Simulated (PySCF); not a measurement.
Predicted microwave data (PBE0-D3(BJ)/def2-SVP geometry optimisation, gas phase in PySCF) for one isomer of C3H4FNO:

```
Rotational constants : A = 8093, B = 2537, C = 1932 MHz
Dipole components    : |μa| = 3.08 D, |μb| = 0.90 D, |μc| = 0.06 D
Inertial defect      : -0.06 u·Å²
κ                    : -0.80
```

Task: Which structure is it? (One computed conformer of each.)
A. `[CH2:1]=[C:2]([F:3])[C:4]([NH2:5])=[O:6]` with C1–C2–C4–N5 179°
B. `[N:1]#[C:2][CH2:3][O:4][CH2:5][F:6]` with C2–C3–O4–C5 -68°, C3–O4–C5–F6 -66°
C. `[NH2:1][C:2](=[O:3])/[CH:4]=[CH:5]\[F:6]` with H–N1–C2–O3 179° and 1°, N1–C2–C4–C5 3°

Result: C. It is NC(=O)/C=C\F, an asymmetric top. The candidates at the same level (rigid rotor, commonest isotopes):

| SMILES | A (MHz) | B (MHz) | C (MHz) | μa (D) | μb (D) | μc (D) | Δ (u·Å²) | point group | rotor |
| --- | --- | --- | --- | --- | --- | --- | --- | --- | --- |
| C=C(F)C(N)=O | 5511 | 3605 | 2180 | 0.56 | 2.36 | 0.00 | -0.01 | Cs | asymmetric top |
| NC(=O)/C=C\F | 8093 | 2537 | 1932 | 3.08 | 0.90 | 0.06 | -0.06 | – | asymmetric top |
| N#CCOCF | 8023 | 2104 | 1951 | 1.45 | 1.35 | 0.31 | -44.09 | C1 | near-prolate asymmetric top |

`N#CCOCF` has B 17 % too low; `C=C(F)C(N)=O` has B 42 % too high. No structure here is proved a minimum.

Run times: 3 timed runs behind this (PBE0-D3(BJ)/def2-SVP geometry optimisation; inputs of 10 atoms) took 23 to 27 s of wall time each, on one thread of Arm Neoverse V1 (where recorded). Some hosts were shared, so the times are rough.
